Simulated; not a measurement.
Species: BH (charge 0, singlet). 
Coordinates optimised at B3LYP-D3(BJ)/def2-TZVP:
```
B
H 1 1.2331
```

Computed values are from the program. Valence correlation only, unless marked. Open shells are spin-unrestricted. No spin-orbit coupling. Non-relativistic. Basis-set limits of correlation are two-point, X^-3; Hartree-Fock from the larger set (for Q and 5 zeta extrapolated as (X+1)exp(-9√X)).

```yaml
atomisation energy De: 84.7 kcal/mol at CCSD(T)/CBS(cc-pVQZ,cc-pV5Z)
vertical ionisation energy (to the doublet): 9.79 eV at CCSD(T)/CBS(aug-cc-pVTZ,aug-cc-pVQZ)
total_energy: -25.2372 Eh at CCSD(T)/CBS(cc-pVQZ,cc-pV5Z)
dipole_moment: 1.34 D at CCSD(T)/aug-cc-pVDZ
T1 diagnostic: 0.014 at CCSD/cc-pV5Z
```

The Hartree-Fock reference is unstable (checked in the largest basis), which strains HF and MP2.
